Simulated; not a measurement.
Input file:

```yaml
crystal:
  periodic: [false, false, false]
  atoms:
    - {symbol: Al, position_ang: [0.000000, -0.207695, 1.267700]}
    - {symbol: Al, position_ang: [0.000000, 0.099313, -1.349078]}
    - {symbol: H, position_ang: [0.000000, 4.099390, 4.501585]}
    - {symbol: H, position_ang: [0.000000, -1.198089, -2.323205]}
basis:
  gaussian: {orbitals: cc-pVDZ}
magnetization: {spin_polarized: true, initial_magnetization: 0}
correlation: {method: bccd, electrons: outside_noble_gas, diis_vectors: 2}
scf: {lower_state_search: off}
```

```sh
$ dft run in.yaml --threads 1 --pin off --events-out ev --progress --plain --max-ram 2393MiB
```

The program prints:

```
these checks for a lower state are left out or cut short: stability, starts, cluster_reference, orbital_swaps, neighbouring_geometries, increment
449 factors; integrals over basis functions are off by at most 1.1e-3 eV
mean field evaluation 1: about -13187.2470 eV, gradient 9.4e0 eV
mean field evaluation 2: about -13187.2538 eV, gradient 9.4e0 eV
mean field evaluation 4: about -13187.8670 eV, gradient 7.0e0 eV
mean field evaluation 8: about -13189.5988 eV, gradient 6.3e-1 eV
mean field evaluation 16: about -13189.6079 eV, gradient 7.1e-7 eV
mean field -13189.60790824 eV, -484.7091503906 hartree, gradient 7.1e-6 eV, S^2 0.000000; 0 other end points of the search recorded, 0 dependent functions left out
10 core orbitals not correlated: weight in the atoms' cores, before any rotation towards them, 1.000 or more for the frozen orbitals, at most 0.000 for the correlated occupied ones
reference -13189.60790824 eV, -484.7091503906 hartree; 4, 4 occupied and 32, 32 virtual orbitals, 449 factors
second order -4.78969349 eV of doubles, -0.00000000 eV of singles
cycle   1  -4.24019737 eV  change    -1.4e0 eV  update   1.9e-1
cycle   2  -5.03573105 eV  change   -8.0e-1 eV  update   1.5e-1
cycle   3  -5.54130907 eV  change   -5.1e-1 eV  update   1.2e-1
cycle   4  -5.88564736 eV  change   -3.4e-1 eV  update   9.1e-2
cycle   5  -6.12195154 eV  change   -2.4e-1 eV  update   6.9e-2
...
cycle  49  -6.70390413 eV  change   -6.2e-7 eV  update   5.5e-6
cycle  50  -6.70390382 eV  change    3.1e-7 eV  update   5.5e-6
cycle  51  -6.70390408 eV  change   -2.6e-7 eV  update   5.6e-6
cycle  52  -6.70390541 eV  change   -1.3e-6 eV  update   5.4e-6
cycle  53  -6.70390626 eV  change   -8.5e-7 eV  update   5.0e-6
cycle  54  -6.70390778 eV  change   -1.5e-6 eV  update   4.7e-6
cycle  55  -6.70390891 eV  change   -1.1e-6 eV  update   4.2e-6
cycle  56  -6.70390900 eV  change   -9.3e-8 eV  update   3.7e-6
cycle  57  -6.70390866 eV  change    3.4e-7 eV  update   3.4e-6
cycle  58  -6.70390797 eV  change    6.9e-7 eV  update   3.0e-6
WARN: these amplitudes may be one of several solutions (largest doubles amplitude 0.87, level shift 5.90 eV)
Total energy: -13196.31181621 eV, -484.9555144644 hartree
Checks for a lower state left out: stability, starts, cluster_reference, orbital_swaps, neighbouring_geometries, increment
```

Ran on 1 thread of Arm Neoverse V1, shared host: 1.8 s wall, 0.16 GiB peak host memory.
